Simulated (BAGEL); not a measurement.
# HF/3-21G (density fitting with qzvpp-jkfit) run of Na2H2 ((NaH)2 ring)

What is the vertical ionisation energy of Na2H2 ((NaH)2 ring) at HF/3-21G (density fitting with qzvpp-jkfit)? 

The calculation is run with BAGEL 1.2.2.

## (1) Starting point

Na2H2 has 4 atoms, charge 0, and is taken as a singlet. The shape comes from GFN2-xTB, which is rough for such elements, and wasn't checked as a minimum.

Bond lengths: Na1–H2 1.904 Å, H2–Na3 1.920 Å, Na1–H4 1.908 Å, Na3–H4 1.900 Å. Angles: Na1–H2–Na3 88.8°, Na1–H4–Na3 89.3°, H2–Na1–H4 91.1°, H2–Na3–H4 90.8°.

## (2) A single-point energy at HF/3-21G (density fitting with qzvpp-jkfit)

calc.json

```json
{ "bagel": [

{
  "title": "molecule",
  "basis": "3-21g",
  "df_basis": "qzvpp-jkfit",
  "angstrom": true,
  "geometry": [
    { "atom": "Na", "xyz": [    1.038550,    0.596610,   -0.593610 ] },
    { "atom": "H", "xyz": [   -0.598950,    1.214560,    0.157280 ] },
    { "atom": "Na", "xyz": [   -1.036820,   -0.602620,    0.597030 ] },
    { "atom": "H", "xyz": [    0.597210,   -1.208550,   -0.160710 ] }
  ]
},
{ "title": "hf" },
{ "title": "print", "file": "orbitals.molden", "orbitals": true }

]}
```

Command:

```console
$ BAGEL_NUM_THREADS=1 BAGEL calc.json > calc.out
```

The log of the run:

```text
* using 1 threads per process

  ===============================================================
  ===============================================================

  *** Geometry ***

  { "atom" : "Na", "xyz" : [      1.962575,      1.127430,     -1.121760 ] },
  { "atom" : "H", "xyz" : [     -1.131851,      2.295186,      0.297216 ] },
  { "atom" : "Na", "xyz" : [     -1.959306,     -1.138787,      1.128223 ] },
  { "atom" : "H", "xyz" : [      1.128563,     -2.283829,     -0.303698 ] },

  Number of auxiliary basis functions:      260

  Since a DF basis is specified, we compute 2- and 3-index integrals:
    o Being stored without compression. Storage requirement is 0.002 GB

  Number of basis functions:       30
  Number of electrons      :       24

    * METHOD: MOLECULE                             0.05

  *** RHF ***

  === Nuclear Repulsion ===
    36.3204490850

      * DIIS with orbital gradients will be used.

  === RHF iteration (3-21g) ===
      0       -322.79333415          0.01165874           0.00
      1       -322.80994023          0.00195207           0.00
      2       -322.81073345          0.00031728           0.00
      3       -322.81075997          0.00002186           0.00
      4       -322.81076009          0.00000365           0.00
      5       -322.81076010          0.00000044           0.00
      6       -322.81076010          0.00000005           0.00
      7       -322.81076010          0.00000002           0.00
      8       -322.81076010          0.00000000           0.00
    * SCF iteration converged.

    * Permanent dipole moment:
           (   -0.003763,     0.014708,    -0.009699) a.u.

    * METHOD: HF                                   0.07

    * METHOD: PRINT                                0.00

  ===============================================================
```

It took 0.24 s on 1 thread of Arm Neoverse V1, shared host.

## (3) The doublet cation, same level

input.json

```json
{ "bagel": [

{
  "title": "molecule",
  "basis": "3-21g",
  "df_basis": "qzvpp-jkfit",
  "angstrom": true,
  "geometry": [
    { "atom": "Na", "xyz": [    1.038550,    0.596610,   -0.593610 ] },
    { "atom": "H", "xyz": [   -0.598950,    1.214560,    0.157280 ] },
    { "atom": "Na", "xyz": [   -1.036820,   -0.602620,    0.597030 ] },
    { "atom": "H", "xyz": [    0.597210,   -1.208550,   -0.160710 ] }
  ]
},
{ "title": "uhf", "charge": 1, "nopen": 1 },
{ "title": "print", "file": "orbitals.molden", "orbitals": true }

]}
```

Command:

```console
$ BAGEL_NUM_THREADS=1 BAGEL input.json > input.out
```

The log of the run:

```text
* using 1 threads per process

  ===============================================================
  ===============================================================

  *** Geometry ***

  { "atom" : "Na", "xyz" : [      1.962575,      1.127430,     -1.121760 ] },
  { "atom" : "H", "xyz" : [     -1.131851,      2.295186,      0.297216 ] },
  { "atom" : "Na", "xyz" : [     -1.959306,     -1.138787,      1.128223 ] },
  { "atom" : "H", "xyz" : [      1.128563,     -2.283829,     -0.303698 ] },

  Number of auxiliary basis functions:      260

  Since a DF basis is specified, we compute 2- and 3-index integrals:
    o Being stored without compression. Storage requirement is 0.002 GB

  Number of basis functions:       30
  Number of electrons      :       24

    * METHOD: MOLECULE                             0.05

  *** Open-shell HF ***

  === Nuclear Repulsion ===
    36.3204490850

      * DIIS with orbital gradients will be used.

  === UHF iteration (3-21g) ===
      0       -322.55030072          0.01307730           0.01
      1       -322.56872698          0.00378386           0.01
      2       -322.57275390          0.00165744           0.01
      3       -322.57425813          0.00069996           0.01
      4       -322.57452337          0.00005402           0.01
      5       -322.57452433          0.00002982           0.01
      6       -322.57452450          0.00002608           0.01
      7       -322.57452494          0.00001373           0.01
      8       -322.57452510          0.00000196           0.01
      9       -322.57452511          0.00000009           0.01
     10       -322.57452511          0.00000003           0.01
     11       -322.57452511          0.00000001           0.01
    * SCF iteration converged.

    * S^2 (UHF) is 0.8501

    * Permanent dipole moment:
           (    0.024992,    -0.048409,    -0.012135) a.u.

    * METHOD: UHF                                  0.11

    * METHOD: PRINT                                0.00

  ===============================================================
```

It took 0.28 s on 1 thread of Arm Neoverse V1, shared host.

## (4) What came out

Level: HF/3-21G (density fitting with qzvpp-jkfit).

```
                                          quantity          value
                       singlet Na2H2: total energy  -322.81076 Eh
                      singlet Na2H2: dipole moment         0.05 D
                        singlet Na2H2: HOMO energy       -7.44 eV
                        singlet Na2H2: LUMO energy        0.55 eV
                      singlet Na2H2: HOMO–LUMO gap        7.99 eV
                      doublet cation: total energy  -322.57453 Eh
                              doublet cation: ⟨S²⟩          0.850
vertical ionisation energy (to the doublet cation)       6.428 eV
```

The vertical ionisation energy comes to 6.43 eV (148 kcal/mol). −ε(HOMO) before ionisation, 7.44 eV, is 1.01 eV above this ionisation energy. 
